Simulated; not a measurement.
Compare A (`C=C=C(C)N`) with its isomer B (`CC1=C(N)C1`).

Program: an electronic-structure code. Geometries: PBE0-D4/def2-TZVP. ΔE: electronic, gas phase. CCSD(T)/CBS adds triple-zeta CCSD(T) − MP2 to the extrapolated MP2 energy (def2 sets, frozen cores). DFT in def2-TZVPP. B3LYP here is the variant with VWN-RPA as its local correlation; programs differ in this. One conformer a species, not always the lowest.

Which isomer does CCSD(T)/CBS put lower? Give the gap. (An estimate is asked.)

The program gave: A, by 66.5 kJ/mol.

Give E(B) − E(A) in kJ/mol with LDA (SPW92), CCSD(T)/def2-SVP, ωB97M-V, HF/def2-TZVPP, MP2/def2-TZVPP, r2SCAN-D4, B3LYP-D4. (Best estimate.)

The calculation gave: LDA (SPW92) 44.3, CCSD(T)/def2-SVP 55.5, ωB97M-V 61.0, HF/def2-TZVPP 72.2, MP2/def2-TZVPP 51.4, r2SCAN-D4 60.9, B3LYP-D4 71.2. None reverses the order clearly.

Does the order hold for the free energy at 298.15 K (harmonic terms from PBE0-D4)? (Best estimate.)

Computed: Yes: G(B) − G(A) = +68.2 kJ/mol, for one conformer each.

Largest T1 diagnostic: 0.012.

From PBE to PBE0 (25 % exact exchange), in def2-TZVPP and without D4, E(B) − E(A) moves by −6.0 kJ/mol. Leaving LDA and LC-ωPBE aside and taking each functional with its dispersion term where it has one, the values, not all of them listed here, spread over 32.8 kJ/mol, from PBE-QIDH to BLYP-D4. LDA lies −9.6 kJ/mol from PBE without D4.

Wall times of runs on species here (12 atoms): BLYP-D4/def2-TZVPP single point (2 runs), 1.2 to 2.1 s each; r2SCAN-D4/def2-TZVPP single point (2 runs), 2.7 to 4.6 s each; wB97M-V/def2-TZVPP single point (2 runs), 6.5 to 11 s each; PBE0-D4/def2-TZVP vibrational analysis (2 runs), 93 s to 2.4 min each. They ran on 4 threads of Arm Neoverse V1 or Intel Xeon Platinum 8581C. The hosts were shared, so the times are rough. The program was a development build.
